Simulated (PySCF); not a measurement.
Compound: nitroaniline, C₆H₆N₂O₂.
SMILES: `c1(N)ccc([N+](=O)[O-])cc1`

Torsions of this conformer, `[NH2:1][c:2]1[cH:3][cH:4][c:5]([N+:6](=[O:7])[O-:8])[cH:9][cH:10]1`: C4–C5–N6–O7 180°, H–N1–C2–C3 -170°, H–N1–C2–C3 -11°.

The closed-shell ground state was solved at several levels (PySCF, density fitting, gas phase, non-relativistic). Geometry: PBE0-D3(BJ)/def2-SVP; no solvent, vibrations or thermal averaging.

| level | basis functions | total energy (Eh) | HOMO (eV) | LUMO (eV) | gap (eV) | dipole (D) |
| --- | --- | --- | --- | --- | --- | --- |
| B3LYP/pcJ-1 | 330 | -492.1293 | -6.45 | -2.13 | 4.32 | 7.48 |
| PBE0/pcSseg-1 | 200 | -491.5156 | -6.68 | -1.95 | 4.73 | 7.42 |
| B97-2/pcSseg-1 | 200 | -491.8918 | -6.45 | -2.01 | 4.44 | 7.43 |

Problem. Estimate the row for wB97X-D/def2-SVPD, a basis of 254 functions; the other rows only guide the guess.

Solution. Total energy -491.6140 Eh, HOMO -8.43 eV, LUMO -0.45 eV, gap 7.98 eV, dipole 7.32 D.

Problem. Over all these levels, which gives the widest orbital gap and which the narrowest?

Solution. wB97X-D/def2-SVPD (range-separated hybrid) has the widest, 7.98 eV, and B3LYP/pcJ-1 (global hybrid, 20 % exact exchange) the narrowest, 4.32 eV. Functional and basis both differ between the two, so the spread mixes both effects.

Problem. How far do the dipole and the HOMO energy spread over the levels?

Solution. The dipole runs from 7.32 to 7.48 D (mean 7.41 D) and the HOMO from -8.43 to -6.45 eV.

wB97X-D is run here without its empirical dispersion term; that term would change no orbital, density or response property at a fixed geometry.

Wall times with 16 atoms in the input: PBE0/pcSseg-1 NMR shielding, 37 s; B97-2/pcSseg-1 NMR shielding, 43 s; B3LYP/pcJ-1 indirect spin-spin coupling, 78 s; TDDFT wB97X-D/def2-SVPD, 3.4 min. They ran on one thread of Arm Neoverse V1. The times give a sense of scale, and aren't a controlled comparison. The hosts were shared with other jobs, which can slow a run.
